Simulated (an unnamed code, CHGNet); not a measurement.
**1T (CdI2-type) TaS₂ (undistorted form, which takes a superstructure on cooling): properties by level of theory**

```tsv
level (code)	lattice constant a (Å)	lattice parameter c (Å)
CHGNet 0.3.0	3.382	?
LDA (unnamed code)	3.293	5.724
PBE+SOC (unnamed code)	3.377	6.830
PBEsol-D3(BJ) (unnamed code)	3.275	?
```

Q: Complete the blanks.

A: 
- CHGNet 0.3.0, lattice parameter c (Å): 6.497
- PBEsol-D3(BJ) (unnamed code), lattice parameter c (Å): 5.590

Caveats: LDA has no dispersion term either, though it tends to give short spacings of layers, chains or molecules (LDA); for a layered or molecular solid the relaxed cell lies over 5 % above the published volume, where the minimum can be shallow (PBE+SOC); the cell comes from a level without a dispersion term, which matters for the spacing of layers, chains or molecules (PBE+SOC). The unnamed code's density-functional and Hartree–Fock values are scalar-relativistic unless marked +SOC, with PAW data made under PBE.
